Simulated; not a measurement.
The input, for the program:

```yaml
crystal:
  periodic: [false, false, false]
  atoms:
    - {symbol: Si, position_ang: [0.000000, 0.000000, 0.000000]}
    - {symbol: S, position_ang: [0.000000, 0.000000, 1.532000]}
basis:
  gaussian: {orbitals: cc-pVDZ}
correlation: {method: fic_nevpt4_sd, electrons: outside_noble_gas, active_space: {window: {electrons: 6, orbitals: 3}, states: [{multiplicity: 1, weights: [0.5, 1]}], root: 0}}
scf: {lower_state_search: full}
```

```sh
$ dft run in.yaml --threads 1 --pin off --events-out ev --progress --plain --max-ram 2393MiB
```

The program prints:

```
671 factors; integrals over basis functions are off by at most 1.5e-7 eV
mean field evaluation 1: about -18674.3659 eV, gradient 1.2e1 eV
mean field evaluation 2: about -18674.3787 eV, gradient 1.2e1 eV
mean field evaluation 4: about -18674.8194 eV, gradient 9.2e-1 eV
mean field evaluation 8: about -18674.8238 eV, gradient 2.8e-4 eV
mean field -18674.82378958 eV, -686.2871160170 hartree, gradient 1.2e-6 eV, S^2 0.000000; 0 other end points of the search recorded, 0 dependent functions left out
reference -18674.82378958 eV, -686.2871160170 hartree; 15, 15 occupied and 21, 21 virtual orbitals, 671 factors
Error: 2 states are sought, and the space of determinants holds 1 states of this symmetry and spin
```

The run gave no result to rely on (stopped by an error).

Ran on 1 thread of Arm Neoverse V1, shared host: 0.42 s wall, 0.08 GiB peak host memory.
